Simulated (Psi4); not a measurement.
# CH3BO (Borane carbonyl) at wB97M-V/def2-TZVP

What is the vertical singlet–triplet gap of CH3BO (Borane carbonyl) at wB97M-V/def2-TZVP? 

The results are computed with Psi4 1.11.

1 further run of the same task is left out (set aside as unsound or not needed). Runs told in other sessions of the task aren't counted.

## Step 1: The structure to begin with

CH3BO has 6 atoms, charge 0, and is taken as a singlet. As SMILES, `[BH3-]C#[O+]`. The coordinates come from a PBE0-D4/def2-TZVP relaxation.

Bond lengths: B1–C2 1.512 Å, C2–O3 1.127 Å, B1–H4 1.209 Å, B1–H5 1.209 Å, B1–H6 1.209 Å. Angles: B1–C2–O3 179.9°, C2–B1–H4 104.6°, C2–B1–H5 104.5°, C2–B1–H6 104.5°, H4–B1–H5 113.9°, H4–B1–H6 113.9°, H5–B1–H6 113.9°.

## Step 2: A single-point energy at wB97M-V/def2-TZVP

calc.py

```python
import psi4

psi4.set_memory(2200000000)
psi4.set_num_threads(1)
psi4.core.set_output_file('psi4.out', False)

molecule = psi4.geometry("""
B     -0.51997704     0.79317475    -0.37777515
C      0.93386486    -1.42802824     0.67888411
O      2.01883221    -3.08240787     1.46703219
H     -2.71580100     0.22999857    -0.09509102
H      0.13141155     0.91674394    -2.56398041
H      0.15166942     2.57048106     0.89093028
units au
symmetry c1
""")

options = {'basis': 'def2-TZVP', 'puream': True, 'e_convergence': 1e-09, 'd_convergence': 1e-08, 'scf_type': 'pk', 'dft_radial_points': 99, 'dft_spherical_points': 590}
psi4.set_options(options)

result = psi4.energy('wb97m-v')
print(f'total energy {result:.8f} hartree = {result * 27.211386:.5f} eV')
```

Run with:

```sh
$ python calc.py
```

psi4.out:

```text
[...]
  Running in c1 symmetry.
[...]
  Nuclear repulsion =   56.830250529776492
[...]
  Multiplicity = 1
[...]
  Nalpha       = 11
  Nbeta        = 11
[...]
    Number of basis functions: 111
[...]
   @RKS iter   1:  -139.87234630944758   -7.38615e-01   3.91924e-03 DIIS/ADIIS
[...]
   @RKS iter  10:  -139.96572420329508   -1.25908e-11   4.68260e-09 DIIS
[...]
    Orbital Energies [Eh]
    ---------------------
    Doubly Occupied:
       1A    -19.469723     2A    -10.517767     3A     -6.859630
       4A     -1.330422     5A     -0.782159     6A     -0.685718
       7A     -0.626786     8A     -0.626780     9A     -0.502658
      10A     -0.434649    11A     -0.434648
[...]
  @RKS Final Energy:  -139.96572420329508
   => Energetics <=
    Nuclear Repulsion Energy =             56.8302505297764924
    One-Electron Energy =                -300.6398402665084859
    Two-Electron Energy =                 117.2416778994013811
    DFT Exchange-Correlation Energy =     -13.4876974666431533
    Empirical Dispersion Energy =           0.0000000000000000
    VV10 Nonlocal Energy =                  0.0898851006786801
    Total Energy =                       -139.9657242032950819
[...]
 Multipole Moments:
 ------------------------------------------------------------------------------------
     Multipole            Electronic (a.u.)      Nuclear  (a.u.)        Total (a.u.)
 ------------------------------------------------------------------------------------
 L = 1.  Multiply by 2.5417464519 to convert [e a0] to [Debye]
 Dipole X            :          2.0841935           -1.7680871            0.3161064
 Dipole Y            :         -3.1854843            2.7021024           -0.4833819
 Dipole Z            :          1.5149254           -1.2851222            0.2298033
 Magnitude           :                                                    0.6216034
[...]
```

The script printed:

```text
total energy -139.96572420 hartree = -3808.66135 eV
```

Wall time 1.9 min (1 thread of AMD EPYC 7R43 (Zen 3), shared host); peak memory 1.1 GiB.

## Step 3: The triplet, same level

calc.inp

```
memory 2200 mb

molecule system {
  0 3
  B     -0.275160     0.419730    -0.199910
  C      0.494180    -0.755680     0.359250
  O      1.068320    -1.631140     0.776320
  H     -1.437140     0.121710    -0.050320
  H      0.069540     0.485120    -1.356800
  H      0.080260     1.360240     0.471460
  symmetry c1
  no_reorient
  no_com
}

set {
  basis                def2-TZVP
  reference            uks
  puream               true
  e_convergence        1e-09
  d_convergence        1e-08
  scf_type             pk
  dft_radial_points    99
  dft_spherical_points 590
  maxiter              100
}

energy('wb97m-v')
print_variables()
```

Run with:

```sh
$ psi4 -i calc.inp -o calc.out -n 1
```

calc.out:

```text
[...]
  Running in c1 symmetry.
[...]
  Nuclear repulsion =   56.830250486033535
[...]
  Multiplicity = 3
[...]
  Nalpha       = 12
  Nbeta        = 10
[...]
    Number of basis functions: 111
[...]
   @UKS iter   1:  -139.61794340532833   -4.84212e-01   3.82592e-03 DIIS/ADIIS
[...]
   @UKS iter  32:  -139.71415448581840    5.71276e-11   6.01212e-09 DIIS
[...]
   @S^2 Observed:                2.009025987E+00
[...]
    Orbital Energies [Eh]
    ---------------------
    Alpha Occupied:
       1A    -19.378982     2A    -10.385887     3A     -6.931129
       4A     -1.248460     5A     -0.778905     6A     -0.636019
       7A     -0.575031     8A     -0.574734     9A     -0.538571
      10A     -0.507972    11A     -0.489652    12A     -0.185904
    Alpha Virtual:
      13A      0.066814    14A      0.074363    15A      0.108470
      16A      0.122020    17A      0.123615    18A      0.191821
      19A      0.208887    20A      0.213720    21A      0.286447
      22A      0.313759    23A      0.321144    24A      0.343911
      25A      0.385352    26A      0.467862    27A      0.471109
[...]
  @UKS Final Energy:  -139.71415448581840
   => Energetics <=
    Nuclear Repulsion Energy =             56.8302504860335347
    One-Electron Energy =                -301.1856060372472257
    Two-Electron Energy =                 118.0619781358677614
    DFT Exchange-Correlation Energy =     -13.5104746135379390
    Empirical Dispersion Energy =           0.0000000000000000
    VV10 Nonlocal Energy =                  0.0896975430654536
    Total Energy =                       -139.7141544858183977
  UHF NO Occupations:
  HONO-2 :   10  A 1.9981960
  HONO-1 :   11  A 1.0000000
[...]
 Multipole Moments:
 ------------------------------------------------------------------------------------
     Multipole            Electronic (a.u.)      Nuclear  (a.u.)        Total (a.u.)
 ------------------------------------------------------------------------------------
 L = 1.  Multiply by 2.5417464519 to convert [e a0] to [Debye]
 Dipole X            :        -17.0756824           16.7212416           -0.3544408
 Dipole Y            :         26.3138218          -25.5443351            0.7694867
 Dipole Z            :        -12.3492556           12.1525453           -0.1967103
 Magnitude           :                                                    0.8697316
[...]
```

Wall time 7.6 min (1 thread of AMD EPYC 7R43 (Zen 3), shared host); peak memory 1 GiB.

## Step 4: Results

At wB97M-V/def2-TZVP:

```
                                        quantity          value
                           singlet: total energy  -139.96572 Eh
                          singlet: dipole moment         1.58 D
                            singlet: HOMO energy      -11.83 eV
                            singlet: LUMO energy        0.90 eV
                          singlet: HOMO–LUMO gap       12.73 eV
                           triplet: total energy  -139.71415 Eh
                          triplet: dipole moment         2.21 D
     triplet: HOMO energy (highest over α and β)       -5.06 eV
                                   triplet: ⟨S²⟩          2.009
vertical energy of the triplet above the singlet       6.846 eV
```

At this shape the triplet lies 6.85 eV (660 kJ/mol) above the singlet. With no_com the log's rotational constants are taken about the origin, not the centre of mass, so they aren't the molecule's.
